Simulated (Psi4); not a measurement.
# C4H10S (1-butanethiol) at BHLYP/6-31G(d) (spherical functions)

Aim: the vertical ionisation energy of C4H10S (1-butanethiol) at BHLYP/6-31G* (spherical functions), from 2 runs. 

The calculation is run with Psi4 1.11.

### Step 1. The structure to begin with

C4H10S has 15 atoms, charge 0, and is taken as a singlet. SMILES: `CCCCS`. The coordinates come from a PBE0-D4/def2-TZVP relaxation. This is one conformer, not always the lowest.

Bond lengths: C1–C2 1.519 Å, C2–C3 1.521 Å, C3–C4 1.516 Å, C4–S5 1.811 Å, C1–H6 1.093 Å, C1–H7 1.092 Å, C1–H8 1.093 Å, C2–H9 1.096 Å, C2–H10 1.096 Å, C3–H11 1.096 Å, C3–H12 1.095 Å, C4–H13 1.094 Å, C4–H14 1.093 Å, S5–H15 1.343 Å. Some angles: C1–C2–C3 112.7°, C2–C3–C4 112.6°, C3–C4–S5 114.4°, C1–C2–H9 109.7°, C1–C2–H10 109.7°, C3–C2–H9 109.4°, C3–C2–H10 109.2°, C2–C1–H6 111.1°, C2–C1–H7 111.5°, C2–C1–H8 111.1°.

### Step 2. The energy at BHLYP/6-31G(d) (spherical functions)

Input file c4h10s.xyz:

```xyz
15
C4H10S
C     -2.177500     0.034500     0.146000
C     -0.850100     0.015500    -0.592000
C      0.344200     0.092700     0.347100
C      1.667600     0.064700    -0.391700
S      3.123200     0.226900     0.673800
H     -2.257200    -0.810900     0.834800
H     -3.021300    -0.019300    -0.545300
H     -2.287200     0.949500     0.734500
H     -0.777800    -0.895400    -1.197500
H     -0.808900     0.852900    -1.298100
H      0.307500    -0.744500     1.054000
H      0.289500     1.004100     0.951200
H      1.740500     0.912500    -1.078900
H      1.763200    -0.840700    -0.995600
H      2.922200    -0.893000     1.387000
```

Input file run.py:

```python
import psi4

psi4.set_memory('1600 MB')
psi4.set_num_threads(1)
psi4.set_output_file('run.log', False)

with open('c4h10s.xyz') as f:
    atoms = ''.join(f.readlines()[2:])
m = psi4.geometry('0 1\n' + atoms + 'symmetry c1')

psi4.set_options({
    'basis': '6-31G*',
    'reference': 'rks',
    'puream': True,
    'e_convergence': 1e-09,
    'd_convergence': 1e-08,
    'scf_type': 'pk',
    'dft_radial_points': 99,
    'dft_spherical_points': 590,
})

e, wfn = psi4.energy("bhhlyp", return_wfn=True)
psi4.oeprop(wfn, "MULLIKEN_CHARGES", "WIBERG_LOWDIN_INDICES", "QUADRUPOLE")
print('E =', round(e, 9))
```

On the command line:

```bash
$ python run.py
```

run.log:

```text
[...]
  Running in c1 symmetry.
[...]
  Nuclear repulsion =  223.871496066331815
[...]
  Multiplicity = 1
[...]
  Nalpha       = 25
  Nbeta        = 25
[...]
    Number of basis functions: 94
[...]
   @RKS iter   1:  -556.28701976886487   -4.20710e-01   6.53895e-03 ADIIS/DIIS
[...]
   @RKS iter  11:  -556.50696248048610   -4.88853e-12   5.41699e-09 DIIS
[...]
    Orbital Energies [Eh]
    ---------------------
    Doubly Occupied:
       1A    -90.032249     2A    -10.614972     3A    -10.585986
       4A    -10.584269     5A    -10.574296     6A     -8.320407
       7A     -6.178080     8A     -6.175084     9A     -6.169969
      10A     -0.931745    11A     -0.873861    12A     -0.791849
      13A     -0.706509    14A     -0.675032    15A     -0.559787
      16A     -0.510105    17A     -0.505216    18A     -0.481917
      19A     -0.443726    20A     -0.433447    21A     -0.418567
      22A     -0.402066    23A     -0.391560    24A     -0.367294
      25A     -0.284480
[...]
  @RKS Final Energy:  -556.50696248048610
   => Energetics <=
    Nuclear Repulsion Energy =            223.8714960663318152
    One-Electron Energy =               -1205.8020821841760153
    Two-Electron Energy =                 451.8350431334357040
    DFT Exchange-Correlation Energy =     -26.4114194960776558
    Empirical Dispersion Energy =           0.0000000000000000
    VV10 Nonlocal Energy =                  0.0000000000000000
    Total Energy =                       -556.5069624804860950
[...]
 Multipole Moments:
 ------------------------------------------------------------------------------------
     Multipole            Electronic (a.u.)      Nuclear  (a.u.)        Total (a.u.)
 ------------------------------------------------------------------------------------
 L = 1.  Multiply by 2.5417464519 to convert [e a0] to [Debye]
 Dipole X            :         10.1877364          -10.8419884           -0.6542520
 Dipole Y            :          1.0841178           -1.4146676           -0.3305498
 Dipole Z            :          1.5591264           -1.7447163           -0.1855899
 Magnitude           :                                                    0.7561432
 L = 2.  Multiply by 1.3450342976 to convert [e a0^2] to [Debye ang]
 Quadrupole XX       :       -775.6639436          741.4358062          -34.2281374
 Quadrupole XY       :        -20.3464085           19.1038205           -1.2425880
[...]
  Mulliken Charges: (a.u.)
   Center  Symbol    Alpha    Beta     Spin     Total
       1     C     3.23627  3.23627  0.00000 -0.47255
       2     C     3.14133  3.14133  0.00000 -0.28266
       3     C     3.13564  3.13564  0.00000 -0.27128
       4     C     3.22567  3.22567  0.00000 -0.45133
       5     S     8.03539  8.03539  0.00000 -0.07079
       6     H     0.42251  0.42251  0.00000  0.15498
       7     H     0.42055  0.42055  0.00000  0.15890
       8     H     0.42155  0.42155  0.00000  0.15689
       9     H     0.42639  0.42639  0.00000  0.14721
      10     H     0.42561  0.42561  0.00000  0.14878
      11     H     0.42656  0.42656  0.00000  0.14688
[...]
```

On the terminal:

```text
E = -556.50696248
```

Run time: 31 s. Hardware: 1 thread of Intel Xeon Platinum 8488C (Sapphire Rapids), shared host; peak memory 0.87 GiB.

### Step 3. The doublet cation, same level

Input file job.inp:

```
memory 1600 mb

molecule {
  1 2
  C
  C 1 1.51888
  C 2 1.521256 1 112.6762
  C 3 1.515915 2 112.55551 1 179.63728
  S 4 1.811179 3 114.40897 2 177.46323
  H 1 1.093389 2 111.10775 3 -59.93326
  H 1 1.092149 6 107.7189 2 122.43656
  H 1 1.093431 7 107.72111 6 -115.6861
  H 2 1.096174 1 109.65937 7 -58.08509
  H 2 1.096136 9 106.05318 3 117.66747
  H 3 1.096339 4 109.23005 5 -60.74878
  H 3 1.094796 11 106.15598 4 -117.55679
  H 4 1.093766 3 110.4918 12 -62.39471
  H 4 1.092513 13 106.8125 3 121.03909
  H 5 1.342844 4 96.74584 14 -63.17921
  symmetry c1
}

set globals {
  basis                6-31G*
  reference            uks
  puream               true
  e_convergence        1e-09
  d_convergence        1e-08
  scf_type             pk
  dft_radial_points    99
  dft_spherical_points 590
  maxiter              200
}

e_tot, wfn = energy('bhhlyp', return_wfn=True)
oeprop(wfn, 'MULLIKEN_CHARGES', 'MAYER_INDICES', 'DIPOLE')
```

On the command line:

```bash
$ psi4 -i job.inp -o job.out -n 1
```

job.out, cut to the lines that bear on the results:

```text
[...]
  Running in c1 symmetry.
[...]
  Nuclear repulsion =  223.871490979575896
[...]
  Multiplicity = 2
[...]
  Nalpha       = 25
  Nbeta        = 24
[...]
    Number of basis functions: 94
[...]
   @UKS iter   1:  -555.96529298887253   -9.89839e-02   6.42540e-03 ADIIS/DIIS
[...]
   @UKS iter  17:  -556.17728768714414   -3.41061e-12   4.19762e-09 DIIS
[...]
   @S^2 Observed:                7.554659673E-01
[...]
  @UKS Final Energy:  -556.17728768714414
   => Energetics <=
    Nuclear Repulsion Energy =            223.8714909795758956
    One-Electron Energy =               -1194.6923960032240757
    Two-Electron Energy =                 440.8854769674111935
    DFT Exchange-Correlation Energy =     -26.2418596309071788
    Empirical Dispersion Energy =           0.0000000000000000
    VV10 Nonlocal Energy =                  0.0000000000000000
    Total Energy =                       -556.1772876871441440
[...]
 Multipole Moments:
 ------------------------------------------------------------------------------------
     Multipole            Electronic (a.u.)      Nuclear  (a.u.)        Total (a.u.)
 ------------------------------------------------------------------------------------
 L = 1.  Multiply by 2.5417464519 to convert [e a0] to [Debye]
 Dipole X            :         -0.7103874            1.1105644            0.4001770
 Dipole Y            :         -8.0723133            6.8726177           -1.1996956
 Dipole Z            :         10.1463090           -8.6097508            1.5365581
 Magnitude           :                                                    1.9900809
[...]
  Mulliken Charges: (a.u.)
   Center  Symbol    Alpha    Beta     Spin     Total
       1     C     3.24473  3.24084  0.00388 -0.48557
       2     C     3.15597  3.14128  0.01468 -0.29725
       3     C     3.18108  3.13912  0.04196 -0.32020
       4     C     3.25864  3.30084 -0.04220 -0.55948
       5     S     8.21062  7.22454  0.98608  0.56484
       6     H     0.41070  0.41091 -0.00021  0.17838
       7     H     0.39833  0.39480  0.00353  0.20687
       8     H     0.40991  0.40984  0.00007  0.18024
       9     H     0.40880  0.40930 -0.00050  0.18190
      10     H     0.40709  0.40770 -0.00061  0.18521
      11     H     0.40265  0.40459 -0.00193  0.19276
[...]
```

Run time: 60 s. Hardware: 1 thread of Intel Xeon Platinum 8488C (Sapphire Rapids), shared host; peak memory 0.87 GiB.

### Step 4. Summary of results

Level: BHLYP/6-31G* (spherical functions).

| quantity | value |
| --- | --- |
| singlet C4H10S: total energy | -556.50696 Eh |
| singlet C4H10S: dipole moment | 1.92 D |
| singlet C4H10S: HOMO energy | -7.74 eV |
| singlet C4H10S: LUMO energy | 2.19 eV |
| singlet C4H10S: HOMO–LUMO gap | 9.93 eV |
| doublet cation: total energy | -556.17729 Eh |
| doublet cation: HOMO energy (highest over α and β) | -14.55 eV |
| doublet cation: LUMO energy (lowest over α and β) | -10.21 eV |
| doublet cation: ⟨S²⟩ | 0.755 |
| vertical ionisation energy (to the doublet cation) | 8.971 eV |

**Reading.** The vertical ionisation energy comes to 8.97 eV (866 kJ/mol). The negative HOMO energy of the first species, 7.74 eV, lies 1.23 eV below that difference. Mulliken charges (singlet C4H10S) run from -0.47 on C1 to +0.19 on H13; they depend strongly on the basis.
